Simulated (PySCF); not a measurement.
Gas-phase reaction: 2 t-C2H2Cl2 + 3 C3H8 = CCl4 + 4 C3H7 (i-propyl)

Energies from PySCF, thermal terms from the rigid-rotor harmonic-oscillator model, ideal gas at 1 bar. † marks an energy on the PBE0/def2-TZVP geometry and frequencies; other levels use their own. MP2 freezes the core. 6-31G* has spherical d functions here. Open shells (unrestricted): C3H7 (i-propyl) (multiplicity 2); the rest are closed-shell singlets. B3LYP is the form with VWN-RPA correlation. MP2 isn't extrapolated to the basis-set limit; its ΔH°(298 K) is 575.5 kJ in def2-SVP and 597.3 kJ in def2-TZVPP. The harmonic model lacks anharmonicity and excited electronic states, which grow with temperature; levels with a mode under 35 cm⁻¹ are left out. Internal rotation in C3H8, C3H7 (i-propyl) is treated as a harmonic vibration of one conformer, which makes the entropy rough.

```json
[
 {"level": "B3LYP/6-31G*", "ΔE electronic, kJ": "584", "ΔH°(298 K), kJ": "549", "ΔS°(298 K), J/K": "95", "ΔG°(1000 K), kJ": "440"},
 {"level": "B3LYP/def2-TZVP†", "ΔE electronic, kJ": "572", "ΔH°(298 K), kJ": "538", "ΔS°(298 K), J/K": "100", "ΔG°(1000 K), kJ": "423"},
 {"level": "HF/def2-TZVP†", "ΔE electronic, kJ": "418", "ΔH°(298 K), kJ": "384", "ΔS°(298 K), J/K": "100", "ΔG°(1000 K), kJ": "270"},
 {"level": "M06-2X/def2-TZVP†", "ΔE electronic, kJ": "600", "ΔH°(298 K), kJ": "566", "ΔS°(298 K), J/K": "100", "ΔG°(1000 K), kJ": "451"},
 {"level": "MP2/def2-SVP†", "ΔE electronic, kJ": "609", "ΔH°(298 K), kJ": "576", "ΔS°(298 K), J/K": "100", "ΔG°(1000 K), kJ": "461"},
 {"level": "PBE/def2-SVP", "ΔE electronic, kJ": "555", "ΔH°(298 K), kJ": "521", "ΔS°(298 K), J/K": "100", "ΔG°(1000 K), kJ": "408"},
 {"level": "PBE0/def2-QZVP†", "ΔE electronic, kJ": "550", "ΔH°(298 K), kJ": "516", "ΔS°(298 K), J/K": "100", "ΔG°(1000 K), kJ": "401"},
 {"level": "PBE0/def2-SVP†", "ΔE electronic, kJ": "538", "ΔH°(298 K), kJ": "504", "ΔS°(298 K), J/K": "100", "ΔG°(1000 K), kJ": "390"}
]
```
ΔH° is lowest at HF/def2-TZVP† and highest at MP2/def2-SVP†. No reference value is set beside these.
